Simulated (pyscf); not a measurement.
O=MoH(F)(F)–F + hydrogen fluoride (HF) → O=Mo(F)(F)(F)–F + hydrogen (H₂), a four-centre exchange (singlet surface; H–Mo, F–H broken, F–Mo, H–H formed). Optimised with ωB97X-D3(BJ)/def2-SVP in PySCF. Energies in kcal/mol from the separated reactants.

Small-basis levels: PySCF, no dispersion term, spherical d functions. AM1 to PM7: differences of heats of formation from MOPAC, which are fitted to 298 K values and so differ in kind from electronic energies by zero-point and thermal terms. GFN2-xTB: tblite. Cost: rough CPU time at the saddle relative to B3LYP/6-31G*+LANL2DZ, from one job on a shared machine.

| level | barrier | reaction energy | cost |
|---|---|---|---|
| HF/6-31G*+LANL2DZ | 40.7 | -23.0 | 0.1 |
| MP2/6-31G*+LANL2DZ | 6.3 | -48.3 | 0.2 |
| SVWN5/6-31G*+LANL2DZ | -5.8 | -39.0 | 1 |
| PBE/6-31G*+LANL2DZ | 5.0 | -38.3 | 2 |
| M06-2X/6-31G*+LANL2DZ | 19.4 | -27.9 | 2 |
| PBE/def2-SVP | -1.1 | -33.2 | 2 |
| GFN2-xTB | 14.7 | -1.7 | – |
| AM1 | 65.3 | -4.5 | – |
| PM7 | 3.1 | -63.8 | – |
| ωB97M-D3(BJ)/def2-TZVP | 16.8 | -21.0 | – |

Against the last row the barrier runs from -22.7 (SVWN5/6-31G*+LANL2DZ) to +48.5 kcal/mol (AM1). At SVWN5/6-31G*+LANL2DZ, PBE/def2-SVP this geometry lies under one side, so the entry may be no barrier of that level: it is a single point on another level's saddle. ωB97M-D3(BJ)/def2-TZVP has limits of its own. On the reactant side the descent ends in a complex, 6.4 kcal/mol under the separated species and 21.4 kcal/mol under the saddle at ωB97X-D3(BJ)/def2-TZVP. At the saddle there is also a short H–Mo contact that neither side keeps. One saddle was located; it need not be the lowest between these sides. In the def2 sets elements past Kr carry core potentials, without spin-orbit coupling.
